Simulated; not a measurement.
Gas-phase electronic energies from the program, PBE0-D4/def2-TZVP geometries. CBS: MP2 limit from def2 TZ/QZ plus the TZ coupled-cluster correction, frozen cores. This one scheme is used for every species, atoms too. DFT in def2-TZVPP. HSE06 is defined as in plane-wave codes. No spin–orbit coupling; open shells (•) take unrestricted orbitals. Spin–orbit coupling would lower the free atoms: a little for C.

`CC1C=N1` → 3 C• + 5 H• + N•  (atomization)

```json
{"level": "PBE-QIDH", "ΔE (eV)": "37.43"}
{"level": "HSE06", "ΔE (eV)": "37.90"}
{"level": "HF/def2-TZVPP", "ΔE (eV)": "26.29"}
{"level": "MP2/CBS(def2)", "ΔE (eV)": "38.21"}
```

Problem. What does CCSD(T)/CBS give? (Best estimate.)

Solution. The calculation gave: +37.46 eV. The listed levels differ from it by -0.03, 0.44, -11.17, 0.75 eV.

Largest T1 diagnostic among the species: 0.011.

In def2-TZVPP, CCSD(T) changes the Hartree–Fock value by +10.18 eV (the triples alone add +0.69 eV) and MP2 changes it by +10.93 eV; breaking electron pairs costs correlation energy, which Hartree–Fock lacks. The D4 term adds +0.22 eV with B3LYP and +0.11 eV with PBE0; it sums over pairs of atoms, weighted by their polarisabilities, and B3LYP, whose exchange is more repulsive, gets the larger term. From PBE to PBE0 (25 % exact exchange), in def2-TZVPP and without D4, ΔE moves by −0.92 eV: exact exchange takes away binding that semilocal exchange gives to molecules.

B3LYP here is the variant with VWN-RPA as its local correlation; programs differ in this.

For atomizations the MP2-based limit and the directly extrapolated one differ by several kJ/mol either way, and by 10 to 25 for some Ge, Se and Sn compounds, so smaller differences from it don't rank the levels.

Wall-clock times of runs on species here (9 atoms): PBE0-D4/def2-TZVPP single point, 2.6 s; PBE0-D4/def2-TZVP relaxation, 18 s; CCSD(T)/def2-TZVPP single point, 57 s; PBE0-D4/def2-TZVP vibrational analysis, 97 s. They ran on 2 threads of Arm Neoverse V1. The hosts were shared, so the times are rough. The program was a development build.
